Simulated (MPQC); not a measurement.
# PO (SMILES O=[P]) at 6 levels

Aim: a comparison of 6 runs (UHF/STO-3G, UHF/def2-SVP, UHF/def2-TZVP, USVWN5/6-31G, UB3LYP/6-31G*, UPBE0/def2-SVP) of PO. 

Program for the calculation: MPQC 2.3.1.

### Step 1. The molecule

PO has 2 atoms, charge 0, and is taken as a doublet. SMILES: `O=[P]`. The coordinates come from a GFN2-xTB relaxation.

Bond lengths: O1–P2 1.455 Å.

### Step 2. Energy and gradient at UHF/STO-3G (run 1)

mol.in

```
% emacs should use -*- KeyVal -*- mode
molecule<Molecule>: (
    symmetry = c1
    unit = bohr
    { atoms geometry } = {
        O  [ 0.00000000 0.00000000 0.00000000 ]
        P  [ 0.00000000 0.00000000 2.74972159 ]
    }
)
basis<GaussianBasisSet>: (
    name = "STO-3G"
    molecule = $:molecule
    basisdir = "."
    puream = yes
)
mpqc: (
    checkpoint = no
    savestate = no
    restart = no
    do_energy = yes
    do_gradient = yes
    optimize = no
    mole<UHF>: (
        molecule = $:molecule
        basis = $:basis
        total_charge = 0
        multiplicity = 2
        memory = 1000000000
        print_evals = yes
        print_npa = yes
        maxiter = 120
        value_accuracy = 1e-08
        guess_wavefunction<ExtendedHuckelWfn>: (
            molecule = $:molecule
            total_charge = 0
            multiplicity = 2
            basis<GaussianBasisSet>: (
                name = "STO-3G"
                molecule = $:molecule
            )
        )
    )
)
```

The basis set STO-3G is read from a file made from the Basis Set Exchange's data (not shown).

Launch:

```sh
mpqc -o mol.out mol.in
```

Standard output:

```text
MPQC: Massively Parallel Quantum Chemistry
[...]
  USCF::init: total charge = 0
[...]
  iter     1 energy = -349.8091712548 delta = 7.81532e-01
[...]
  <S^2>      = 0.754040
  total scf energy = -410.6748583991
[...]
Value of the MolecularEnergy: -410.6748583991
  Gradient of the MolecularEnergy:
      1   -0.0000000000
      2   -0.0000000000
      3    0.0587828393
      4    0.0000000000
      5    0.0000000000
      6   -0.0587828393
  Function Parameters:
    value_accuracy    = 2.538312e-09 (1.000000e-08) (computed)
    gradient_accuracy = 2.538312e-07 (1.000000e-06) (computed)
    hessian_accuracy  = 0.000000e+00 (1.000000e-04)
[...]
      symmetry = c1
[...]
      nbasis = 14
[...]
    nalpha = 12
    nbeta = 11
[...]
```

It took 0.21 s on 1 thread of Arm Neoverse V1, shared host.

### Step 3. Energy and gradient at UHF/def2-SVP (run 2)

job.in

```
% emacs should use -*- KeyVal -*- mode
molecule<Molecule>: (
    symmetry = c1
    unit = angstrom
    { atoms geometry } = {
        O  [ 0.000000       0.000000       0.000000 ]
        P  [ 0.000000       0.000000       1.455090 ]
    }
)
basis<GaussianBasisSet>: (
    name = "def2-SVP"
    molecule = $:molecule
    basisdir = "."
    puream = yes
)
mpqc: (
    checkpoint = no
    savestate = no
    restart = no
    do_energy = yes
    do_gradient = yes
    optimize = no
    mole<UHF>: (
        molecule = $:molecule
        basis = $:basis
        total_charge = 0
        multiplicity = 2
        memory = 1000000000
        print_evals = yes
        print_npa = yes
        maxiter = 120
        value_accuracy = 1e-08
        guess_wavefunction<UHF>: (
            molecule = $:molecule
            total_charge = 0
            multiplicity = 2
            memory = 1000000000
            value_accuracy = 1e-3
            basis<GaussianBasisSet>: (
                name = "STO-3G"
                molecule = $:molecule
            )
        )
    )
)
```

The basis set def2-SVP is read from a file made from the Basis Set Exchange's data (not shown).

Launch:

```sh
mpqc -o job.out job.in
```

Standard output:

```text
MPQC: Massively Parallel Quantum Chemistry
[...]
      USCF::init: total charge = 0
[...]
      iter     1 energy = -410.2711551792 delta = 6.50013e-01
[...]
  <S^2>      = 0.764533
  total scf energy = -415.3932314617
[...]
Value of the MolecularEnergy: -415.3932314617
  Gradient of the MolecularEnergy:
      1   -0.0000000000
      2   -0.0000000000
      3    0.0031258610
      4    0.0000000000
      5    0.0000000000
      6   -0.0031258610
  Function Parameters:
    value_accuracy    = 6.780451e-09 (1.000000e-08) (computed)
    gradient_accuracy = 6.780451e-07 (1.000000e-06) (computed)
    hessian_accuracy  = 0.000000e+00 (1.000000e-04)
[...]
      symmetry = c1
[...]
      nbasis = 32
[...]
    nalpha = 12
    nbeta = 11
[...]
```

Run time: 0.36 s. Hardware: 1 thread of Arm Neoverse V1, shared host.

Runs 3 to 5 aren't shown in full; the table further down has their settings and results.

### Step 4. Energy and forces at UPBE0/def2-SVP (run 6)

mol.in

```
% emacs should use -*- KeyVal -*- mode
molecule<Molecule>: (
  symmetry = c1
  unit = angstrom
  { atoms geometry } = {
    O  [ 0.000000 0.000000 0.000000 ]
    P  [ 0.000000 0.000000 1.455090 ]
  }
)
basis<GaussianBasisSet>: (
  name = "def2-SVP"
  molecule = $:molecule
  basisdir = "."
  puream = yes
)
mpqc: (
  checkpoint = no
  savestate = no
  restart = no
  do_energy = yes
  do_gradient = yes
  optimize = no
  mole<UKS>: (
    molecule = $:molecule
    basis = $:basis
    total_charge = 0
    multiplicity = 2
    memory = 1000000000
    print_evals = yes
    print_npa = yes
    maxiter = 120
    value_accuracy = 1e-08
    functional<SumDenFunctional>: (
      a0 = 0.25
      coefs = [ 0.75 1 ]
      funcs: [ <PBEXFunctional>: () <PBECFunctional>: () ]
    )
    integrator<RadialAngularIntegrator>: ( grid = xfine )
    guess_wavefunction<UHF>: (
      molecule = $:molecule
      total_charge = 0
      multiplicity = 2
      memory = 1000000000
      value_accuracy = 1e-3
      basis<GaussianBasisSet>: (
        name = "STO-2G"
        molecule = $:molecule
      )
    )
  )
)
```

The basis set def2-SVP is read from a file made from the Basis Set Exchange's data (not shown).

Launch:

```sh
mpqc mol.in > mol.out
```

Standard output:

```text
MPQC: Massively Parallel Quantum Chemistry
[...]
      USCF::init: total charge = 0
[...]
      iter     1 energy = -398.7559003116 delta = 6.50879e-01
[...]
  Integrated electron density error = 0.000896123773
  iter     1 energy = -415.8275574570 delta = 2.64683e-01
  Integrated electron density error = 0.001141257282
  iter     2 energy = -416.1317170353 delta = 3.85238e-02
[...]
  Integrated electron density error = 0.000000225395
  iter    24 energy = -416.1498716948 delta = 8.57220e-08
  Integrated electron density error = 0.000000225396
  iter    25 energy = -416.1498716948 delta = 3.49084e-08
  Integrated electron density error = 0.000000225396
  iter    26 energy = -416.1498716948 delta = 1.20387e-08
[...]
  <S^2>      = 0.753450
  total scf energy = -416.1498716948
[...]
  Integrated electron density error = 0.000000225178
  Total Gradient:
[...]
Value of the MolecularEnergy: -416.1498716948
  Gradient of the MolecularEnergy:
      1   -0.0000000000
      2   -0.0000000000
      3    0.0512227153
      4    0.0000000000
      5    0.0000000000
      6   -0.0512227153
  Unrestricted Kohn-Sham (UKS) Parameters:
    Function Parameters:
      value_accuracy    = 6.606158e-09 (1.000000e-08) (computed)
      gradient_accuracy = 6.606158e-07 (1.000000e-06) (computed)
      hessian_accuracy  = 0.000000e+00 (1.000000e-04)
[...]
        symmetry = c1
[...]
        nbasis = 32
[...]
      nalpha = 12
      nbeta = 11
[...]
```

Run time: 9.3 s. Hardware: 1 thread of Arm Neoverse V1, shared host.

### Step 5. The series

| run | level | starting guess | integration grid | energy (Eh) | ⟨S²⟩ | largest force (eV/Å) | wall time |
| --- | --- | --- | --- | --- | --- | --- | --- |
| 1 | UHF/STO-3G | huckel STO-3G | – | -410.674858 | 0.754 | 3.023 | 0.21 s |
| 2 | UHF/def2-SVP | STO-3G | – | -415.393231 | 0.765 | 0.161 | 0.36 s |
| 3 | UHF/def2-TZVP | STO-3G | – | -415.623344 | 0.771 | 1.119 | 12 s |
| 4 | USVWN5/6-31G | STO-3G | xfine | -414.639693 | 0.750 | 8.857 | 2.3 s |
| 5 | UB3LYP/6-31G* (spherical functions) | MINI (Huzinaga) | xfine | -416.524347 | 0.752 | 2.938 | 7.5 s |
| 6 | UPBE0/def2-SVP | STO-2G | xfine | -416.149872 | 0.753 | 2.634 | 9.3 s |

### Step 6. What came out

| quantity | value |
| --- | --- |
| run 6: total energy | -416.14987 Eh |
| run 6: ⟨S²⟩ | 0.753 |
| run 6: largest force on an atom | 2.634 eV/Å |

In words: Totals of different functionals can't be ranked against each other. In run 1 the basis is minimal, so dipoles, gaps and forces are rough. All runs together took 31 s, the longest 12 s.
